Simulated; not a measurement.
## Rock-salt TiC: LO phonon frequency at L by level of theory

No measured value is used here.

```json
[
 {"level (code)": "LDA", "value (cm⁻¹)": "745", "cell (Å³/atom)": "9.67"},
 {"level (code)": "PBE", "value (cm⁻¹)": "717", "cell (Å³/atom)": "10.17"},
 {"level (code)": "PBEsol", "value (cm⁻¹)": "732", "cell (Å³/atom)": "9.89"},
 {"level (code)": "r²SCAN", "value (cm⁻¹)": "742", "cell (Å³/atom)": "10.13"}
]
```

Each level is taken at its own relaxed cell. Cutoffs differ between the levels. The program's density-functional and Hartree–Fock values are scalar-relativistic unless marked +SOC, with PAW data made under PBE.

The program is a code for electronic structure.
